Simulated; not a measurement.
We consider 1T (CdI2-type) ZrS₂, described by LDA (PAW).

Settings: plane-wave cutoff 520 eV, 12×12×6 k mesh (along the axes of the cell as run), perturbation theory, force constants from a 6×6×2 q mesh, scalar-relativistic PAW data made under PBE.

Task: What does this level give for the zero-point energy?

Result: 
* **zero-point energy**: 0.041 eV/atom
